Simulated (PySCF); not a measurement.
These 2 structures share the formula [C5H5O]+ (charge +1). Theory: PBE0-D3(BJ)/def2-SVP geometry optimisation, gas phase (PySCF 2.14.0). Energies are electronic, without zero-point or thermal terms, for one conformer each. No frequencies were run at this level. Point groups hold within 0.08 Å.

Question: Order them by energy at this level, lowest first, and give relative energies in kJ/mol.
A. `CC#CCC#[O+]`
B. `c1cc[o+]cc1`

Answer: B (0.0), A (246.1).

```
     SMILES      E (Eh)  E rel (kJ/mol)  dipole about centre of mass (D)  point group      A, B, C (MHz)
c1cc[o+]cc1  -267.97227             0.0                             0.99          C2v   5950, 5843, 2948
CC#CCC#[O+]  -267.87855           246.1                             2.93      near Cs  10661, 1624, 1435
```

Question: How do the relative energies change in single points at PBE0/pcSseg-1 (no added dispersion term) on the same geometries?

Answer: 
```csv
SMILES,PBE0-D3(BJ)/def2-SVP (kJ/mol),PBE0/pcSseg-1 (kJ/mol),shift
c1cc[o+]cc1,0.0,0.0,0.0
CC#CCC#[O+],246.1,228.9,-17.2
```

Each column counts from its own lowest isomer. The order is unchanged; the largest shift is 17.2 kJ/mol.

Wall-clock times with 11 atoms in the input: PBE0/pcSseg-1 NMR shielding (2 runs), 10 to 23 s each; PBE0-D3(BJ)/def2-SVP geometry optimisation (2 runs), 22 to 75 s each. They ran on one thread (processor not recorded). The times give a sense of scale, and aren't a controlled comparison.
